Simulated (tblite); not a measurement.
Compound: C4H4NO (doublet state).
Atom-mapped SMILES: `[CH3:1][c:2]1[c:3][n:4][o:5][cH:6]1` (hydrogens: H7, H8, H9 on C1; H10 on C6)

Computed geometry: GFN2-xTB, gas phase. This method treats the open shell by occupation alone, without spin polarisation.

**Question.** List the bond lengths and angles at this level.

**Answer.** 
```
               bond  length (Å)
              C1–C2       1.482
              C2–C3       1.414
              C3–N4       1.278
              N4–O5       1.369
              O5–C6       1.345
              C2–C6       1.370
C1–H7, C1–H8, C1–H9       1.088
             C6–H10       1.072
```

Bonds in one row agree within 0.01 Å and their mean is given. A selection of angles:
```
    angle  degrees
 C2–C1–H7    110.1
 H7–C1–H8    109.0
 H8–C1–H9    108.0
 C1–C2–C3    129.5
 C1–C2–C6    129.9
 C3–C2–C6    100.5
 C2–C3–N4    114.1
 C3–N4–O5    106.2
 N4–O5–C6    107.9
O5–C6–H10    117.1
 C2–C6–O5    111.2
C2–C6–H10    131.7
```

The 6 heavy atoms lie in one plane (0.000 Å rms). C2 (carbon bonded to 3 C) is planar (angles 129.9°, 129.5° and 100.5°, sum 360.0°, 0.00 Å off the plane of its three neighbours). The 5-membered ring C2–C3–N4–O5–C6 has internal angles of 100.5° to 114.1°; it is planar, 0.00 Å rms from its mean plane, widest ring torsion 0°. The 3 C–C bonds span 1.370 Å (C2–C6, aromatic) to 1.482 Å (C1–C2, drawn single), a spread of 0.112 Å. C6 (carbon bonded to C, O and H) is planar (angles 131.7°, 117.1° and 111.2°, sum 360.0°, 0.00 Å off the plane of its three neighbours).

Point group: Cs (every atom within 0.08 Å of its image). Its GFN2-xTB frequencies are all real (lowest 83 cm⁻¹). 2 starts were optimised and ended at 0.00 and 0.02 kcal/mol (GFN2-xTB); the lowest of these is shown.

Wall times with 10 atoms in the input: GFN2-xTB harmonic vibrations run, 0.13 s; GFN2-xTB geometry optimisation, 0.15 s. They ran on one thread of Arm Neoverse V2. This isn't a like-for-like benchmark. The hosts were shared, so the times are rough.
